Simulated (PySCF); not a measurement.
Isomers of C5H7N. Level of theory: TDDFT PBE0/def2-SVPD, vertical, gas phase, core orbitals frozen in the response (PySCF). Geometries: PBE0-D3(BJ)/def2-SVP; one conformer of each isolated species. Triplets are in the Tamm–Dancoff approximation.

A. `C#C/C=C/CN`
B. `C=C[C@H](C#N)C`
C. `Cn1cccc1`

Lowest singlet levels (six at most, fewer where fewer were computed) with oscillator strengths:

1. 7.24 eV (f 0.274); 7.38 eV (f 0.025); 7.44 eV (f 0.031); 7.56 eV (f 0.068); 7.81 eV (f 0.021); 8.01 eV (f 0.013)
2. 5.74 eV (f 0.000); 6.25 eV (f 0.126); 6.38 eV (f 0.028); 6.42 eV (f 0.018); 6.56 eV (f 0.001); 6.70 eV (f 0.030); T1 4.28 eV
3. 5.07 eV (f 0.153); 5.38 eV (f 0.124); 5.64 eV (f 0.131); 6.05 eV (f 0.006); 6.50 eV (f 0.014); 6.96 eV (f 0.005)

Question: Match each spectrum to its molecule.

Answer: 1 = B, 2 = C, 3 = A.
- A: S1 at 5.07 eV, HOMO→LUMO (55%), HOMO-1→LUMO (33%), HOMO-2→LUMO (10%); Löwdin shares by element: HOMO carbon 51% or more, nitrogen 23% (atoms not listed hold the other 26%); LUMO carbon 79% or more (atoms not listed hold the other 21%); HOMO -6.84 and LUMO -0.97 eV.
- B: S1 at 7.24 eV, HOMO→LUMO (69%), HOMO-2→LUMO (16%); Löwdin shares by element: HOMO carbon 81% or more (atoms not listed hold the other 19%); LUMO carbon 68% or more, nitrogen 7% (atoms not listed hold the other 25%); HOMO -8.22 and LUMO -0.53 eV.
- C: S1 at 5.74 eV, HOMO→LUMO (95%); Löwdin shares by element: HOMO carbon 84% or more (atoms not listed hold the other 17%); LUMO carbon 34% or more, hydrogen 32% or more (atoms not listed hold the other 34%); HOMO -6.07 and LUMO 0.73 eV.

Cost: 3 timed runs behind this (TDDFT PBE0/def2-SVPD; inputs of 13 atoms) took 18 to 46 s of wall time each, on one thread of AMD EPYC 7B13 (where recorded). Some hosts were shared, so the times are rough.
